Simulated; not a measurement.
Pulling on the S1–H2 bond in SH (multiplicity 2 held). Energies count from the point at 1.347 Å.


Restricted levels (R-, RO-) in cc, def2 and unpolarised 6-31G sets keep to the state of the molecule at rest. Active spaces are followed from rest. Curves can end on different states.

Cores are frozen in the correlated methods.

Run with Gaussian orbitals. Each number belongs to the level named beside it.

Energies in eV.

| R (Å) | RO-r2SCAN/cc-pV(T+d)Z | RO-SCS-MP2/cc-pV(T+d)Z | FIC-MRCISD on CASSCF(7,5)/cc-pV(T+d)Z | FIC-MRCISD+Q on CASSCF(7,5)/cc-pV(T+d)Z |
|---|---|---|---|---|
| 1.078 | 1.53 | 1.49 | 1.50 | 1.51 |
| 1.213 | 0.29 | 0.26 | 0.27 | 0.28 |
| 1.347 | 0.00 | 0.00 | 0.00 | 0.00 |
| 1.482 | 0.20 | 0.22 | 0.20 | 0.20 |
| 1.617 | 0.62 | 0.68 | 0.62 | 0.63 |
| 1.819 | 1.42 | 1.52 | 1.38 | 1.38 |
| 2.021 | 2.23 | 2.35 | 2.09 | 2.10 |
| 2.358 | 3.39 | 3.52 | 2.94 | 2.96 |
| 2.695 | 4.26 | 4.33 | 3.37 | 3.40 |
| 3.099 | 4.98 | 4.84 | 3.55 | 3.59 |
| 3.638 | 5.53 | 4.91 | 3.61 | 3.65 |
| 4.312 | 5.85 | 4.30 | 3.62 | 3.66 |
| 5.389 | 6.01 | 2.61 | 3.62 | 3.66 |

Doubts at one or more of the structures used: a restricted determinant that unrestricted orbitals would lower (RO-r2SCAN/cc-pV(T+d)Z, RO-SCS-MP2/cc-pV(T+d)Z).
